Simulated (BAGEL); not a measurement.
**C5H8 (SMILES C#CCCC) at B3LYP/cc-pVDZ (density fitting with cc-pvqz-jkfit)**

Aim: the energy change on altering one bond length of C5H8 at B3LYP/cc-pVDZ (density fitting with cc-pvqz-jkfit), from 2 runs. 

The results are computed with BAGEL 1.2.2.

## 1. Starting point

C5H8 has 13 atoms, charge 0, and is taken as a singlet. SMILES: `C#CCCC`. The shape is that of a PBE0-D4/def2-TZVP optimisation. This is one conformer, not always the lowest.

Bond lengths: C1–C2 1.201 Å, C2–C3 1.452 Å, C3–C4 1.529 Å, C4–C5 1.517 Å, C1–H6 1.064 Å, C3–H7 1.096 Å, C3–H8 1.096 Å, C4–H9 1.094 Å, C4–H10 1.094 Å, C5–H11 1.092 Å, C5–H12 1.094 Å, C5–H13 1.094 Å. Some angles: C1–C2–C3 178.7°, C2–C3–C4 113.2°, C3–C4–C5 112.0°, C2–C1–H6 179.7°, C2–C3–H7 109.1°, C2–C3–H8 109.1°, C4–C3–H7 109.6°, C4–C3–H8 109.6°, C3–C4–H9 108.8°, C3–C4–H10 108.8°.

## 2. The energy at B3LYP/cc-pVDZ (density fitting with cc-pvqz-jkfit)

dft.json reads:

```json
{ "bagel" : [

{
  "title" : "molecule",
  "basis" : "cc-pvdz.json",
  "df_basis" : "cc-pvqz-jkfit",
  "angstrom" : true,
  "geometry" : [
    { "atom" : "C", "xyz" : [   -1.818650,    2.129080,    1.128970 ] },
    { "atom" : "C", "xyz" : [   -0.979270,    1.284720,    0.974010 ] },
    { "atom" : "C", "xyz" : [    0.026640,    0.260190,    0.755460 ] },
    { "atom" : "C", "xyz" : [    0.031260,   -0.282980,   -0.673740 ] },
    { "atom" : "C", "xyz" : [    1.090680,   -1.351050,   -0.872650 ] },
    { "atom" : "H", "xyz" : [   -2.560710,    2.877980,    1.272330 ] },
    { "atom" : "H", "xyz" : [   -0.140860,   -0.562450,    1.460200 ] },
    { "atom" : "H", "xyz" : [    1.014260,    0.670720,    0.995280 ] },
    { "atom" : "H", "xyz" : [    0.194360,    0.547320,   -1.366660 ] },
    { "atom" : "H", "xyz" : [   -0.960120,   -0.684320,   -0.902290 ] },
    { "atom" : "H", "xyz" : [    1.083110,   -1.730000,   -1.896620 ] },
    { "atom" : "H", "xyz" : [    2.091530,   -0.958890,   -0.671170 ] },
    { "atom" : "H", "xyz" : [    0.927790,   -2.200340,   -0.203140 ] }
  ]
},
{
  "title" : "ks",
  "xc_func" : "b3lyp"
},
{
  "title" : "print",
  "file" : "orbitals.molden",
  "orbitals" : true
}

]}
```

The basis set cc-pVDZ is read from a file made from the Basis Set Exchange's data (not shown).

Run with:

```sh
$ BAGEL_NUM_THREADS=1 BAGEL dft.json > dft.out
```

The log of the run:

```text
* using 1 threads per process

  ===============================================================
  ===============================================================

  *** Geometry ***

  { "atom" : "C", "xyz" : [     -3.436750,      4.023378,      2.133444 ] },
  { "atom" : "C", "xyz" : [     -1.850552,      2.427769,      1.840612 ] },
  { "atom" : "C", "xyz" : [      0.050342,      0.491688,      1.427612 ] },
  { "atom" : "C", "xyz" : [      0.059073,     -0.534755,     -1.273184 ] },
  { "atom" : "C", "xyz" : [      2.061086,     -2.553114,     -1.649070 ] },
  { "atom" : "H", "xyz" : [     -4.839041,      5.438594,      2.404355 ] },
  { "atom" : "H", "xyz" : [     -0.266187,     -1.062876,      2.759378 ] },
  { "atom" : "H", "xyz" : [      1.916674,      1.267477,      1.880807 ] },
  { "atom" : "H", "xyz" : [      0.367287,      1.034285,     -2.582613 ] },
  { "atom" : "H", "xyz" : [     -1.814364,     -1.293177,     -1.705081 ] },
  { "atom" : "H", "xyz" : [      2.046781,     -3.269226,     -3.584092 ] },
  { "atom" : "H", "xyz" : [      3.952419,     -1.812039,     -1.268327 ] },
  { "atom" : "H", "xyz" : [      1.753269,     -4.158040,     -0.383879 ] },

  Number of auxiliary basis functions:      938

  Since a DF basis is specified, we compute 2- and 3-index integrals:
    o Being stored without compression. Storage requirement is 0.091 GB

  Number of basis functions:      110
  Number of electrons      :       38

    * METHOD: MOLECULE                             1.23

  *** Kohn-Sham DFT ***

    * Removing 25720 points whose weight is below 1.00e-10
    * Grid points: 168058

  === Nuclear Repulsion ===
   154.4508621891

       - DIIS with orbital gradients will be used.

  === KS iteration (b3lyp / cc-pvdz.json) ===
      0       -156.30823011          0.09518688           0.86
      1       -142.38397054          0.12545666           0.83
      2       -137.45848268          0.14954742           0.83
      3       -184.16588723          0.07552777           0.84
      4       -186.69375749          0.08922494           0.81
      5       -194.79601902          0.02428348           0.82
      6       -195.17460204          0.01301553           0.85
      7       -195.15172343          0.01337907           0.80
      8       -195.27459069          0.00413731           0.82
      9       -195.28472264          0.00210807           0.83
     10       -195.28781488          0.00023453           0.83
     11       -195.28785372          0.00005788           0.82
     12       -195.28785572          0.00002953           0.83
     13       -195.28785627          0.00001092           0.81
     14       -195.28785628          0.00000946           0.88
     15       -195.28785635          0.00000118           0.86
     16       -195.28785635          0.00000039           0.85
     17       -195.28785635          0.00000015           0.86
     18       -195.28785635          0.00000004           0.88
     19       -195.28785635          0.00000002           0.84
     20       -195.28785635          0.00000001           0.84
    * SCF iteration converged.

    * Permanent dipole moment:
           (   -0.198495,     0.227724,     0.110741) a.u.

    * METHOD: KS                                  18.88

    * METHOD: PRINT                                0.02

  ===============================================================
```

Run time: 20 s. Hardware: 1 thread of Arm Neoverse V2, shared host; peak memory 0.83 GiB.

## 3. The distorted shape

job.json reads:

```json
{ "bagel" : [

{
  "title" : "molecule",
  "basis" : "cc-pvdz.json",
  "df_basis" : "cc-pvqz-jkfit",
  "angstrom" : "true",
  "geometry" : [
    { "atom" : "C", "xyz" : [      -3.019630,       1.658504,       0.887202 ] },
    { "atom" : "C", "xyz" : [      -2.180250,       0.814144,       0.732242 ] },
    { "atom" : "C", "xyz" : [      -1.174340,      -0.210386,       0.513692 ] },
    { "atom" : "C", "xyz" : [      -1.169720,      -0.753556,      -0.915508 ] },
    { "atom" : "C", "xyz" : [      -0.110300,      -1.821626,      -1.114418 ] },
    { "atom" : "H", "xyz" : [      -3.761690,       2.407404,       1.030562 ] },
    { "atom" : "H", "xyz" : [      -1.341840,      -1.033026,       1.218432 ] },
    { "atom" : "H", "xyz" : [      -0.186720,       0.200144,       0.753512 ] },
    { "atom" : "H", "xyz" : [      -1.006620,       0.076744,      -1.608428 ] },
    { "atom" : "H", "xyz" : [      -2.161100,      -1.154896,      -1.144058 ] },
    { "atom" : "H", "xyz" : [      -0.117870,      -2.200576,      -2.138388 ] },
    { "atom" : "H", "xyz" : [       2.091530,      -0.958890,      -0.671170 ] },
    { "atom" : "H", "xyz" : [      -0.273190,      -2.670916,      -0.444908 ] }
  ]
},

{
  "title" : "ks",
  "xc_func" : "b3lyp"
},

{
  "title" : "print",
  "file" : "orbitals.molden",
  "orbitals" : "true"
}

]}
```

The basis set cc-pVDZ is read from a file made from the Basis Set Exchange's data (not shown).

Run with:

```sh
$ BAGEL_NUM_THREADS=1 BAGEL job.json > job.out
```

The log of the run:

```text
* using 1 threads per process

  ===============================================================
  ===============================================================

  *** Geometry ***

  { "atom" : "C", "xyz" : [     -5.706274,      3.134118,      1.676569 ] },
  { "atom" : "C", "xyz" : [     -4.120075,      1.538509,      1.383737 ] },
  { "atom" : "C", "xyz" : [     -2.219181,     -0.397572,      0.970737 ] },
  { "atom" : "C", "xyz" : [     -2.210450,     -1.424014,     -1.730059 ] },
  { "atom" : "C", "xyz" : [     -0.208437,     -3.442374,     -2.105945 ] },
  { "atom" : "H", "xyz" : [     -7.108564,      4.549334,      1.947480 ] },
  { "atom" : "H", "xyz" : [     -2.535710,     -1.952136,      2.302503 ] },
  { "atom" : "H", "xyz" : [     -0.352850,      0.378217,      1.423931 ] },
  { "atom" : "H", "xyz" : [     -1.902236,      0.145025,     -3.039488 ] },
  { "atom" : "H", "xyz" : [     -4.083887,     -2.182437,     -2.161956 ] },
  { "atom" : "H", "xyz" : [     -0.222742,     -4.158486,     -4.040968 ] },
  { "atom" : "H", "xyz" : [      3.952419,     -1.812039,     -1.268327 ] },
  { "atom" : "H", "xyz" : [     -0.516254,     -5.047300,     -0.840754 ] },

  Number of auxiliary basis functions:      938

  Since a DF basis is specified, we compute 2- and 3-index integrals:
    o Being stored without compression. Storage requirement is 0.091 GB

  Number of basis functions:      110
  Number of electrons      :       38

    * METHOD: MOLECULE                             1.22

  *** Kohn-Sham DFT ***

    * Removing 24459 points whose weight is below 1.00e-10
    * Grid points: 169319

  === Nuclear Repulsion ===
   151.5433021718

       - DIIS with orbital gradients will be used.

  === KS iteration (b3lyp / cc-pvdz.json) ===
      0       -152.56389187          0.08774858           0.89
      1       -141.15188102          0.14247893           0.82
      2       -144.47894719          0.15676784           0.85
      3       -180.97636899          0.08355906           0.86
      4       -171.19141906          0.10717251           0.84
      5       -191.84812559          0.05207931           0.82
      6       -194.89503259          0.01408188           0.87
      7       -194.64069089          0.01737833           0.84
      8       -195.07376318          0.00688395           0.80
      9       -195.11359459          0.00258087           0.83
     10       -195.11438855          0.00204158           0.84
     11       -195.11823908          0.00066756           0.85
     12       -195.11871629          0.00026438           0.82
     13       -195.11876814          0.00011330           0.87
     14       -195.11877625          0.00005467           0.81
     15       -195.11877856          0.00000623           0.83
     16       -195.11877852          0.00000805           0.86
     17       -195.11877860          0.00000052           0.79
     18       -195.11877860          0.00000062           0.86
     19       -195.11877860          0.00000016           0.81
     20       -195.11877860          0.00000002           0.87
     21       -195.11877860          0.00000002           0.82
     22       -195.11877860          0.00000000           0.84
    * SCF iteration converged.

    * Permanent dipole moment:
           (    0.598123,     0.356571,     0.199926) a.u.

    * METHOD: KS                                  20.56

    * METHOD: PRINT                                0.02

  ===============================================================
```

Wall time 22 s (1 thread of Arm Neoverse V2, shared host); peak memory 0.84 GiB.

## 4. What came out

At B3LYP/cc-pVDZ (density fitting with cc-pvqz-jkfit):

| quantity | value |
| --- | --- |
| first shape: total energy | -195.28786 Eh |
| first shape: dipole moment | 0.82 D |
| first shape: HOMO energy | -7.21 eV |
| first shape: LUMO energy | 1.25 eV |
| first shape: HOMO–LUMO gap | 8.46 eV |
| distorted shape: total energy | -195.11878 Eh |
| distorted shape: dipole moment | 1.84 D |
| distorted shape: HOMO energy | -6.89 eV |
| distorted shape: LUMO energy | -3.14 eV |
| distorted shape: HOMO–LUMO gap | 3.76 eV |
| energy change with the C5–H12 bond stretched from 1.094 to 2.406 Å | 4.601 eV |

**Reading.** One bond (distorted shape) is far stretched, which a spin-restricted single reference describes badly; a broken-symmetry solution may lie lower. With the C5–H12 bond stretched from 1.094 to 2.406 Å the energy rises by 4.60 eV (444 kJ/mol). The first shape isn't relaxed at this level, so the change isn't measured from a minimum. A restricted reference can't describe the breaking bond well at this length.
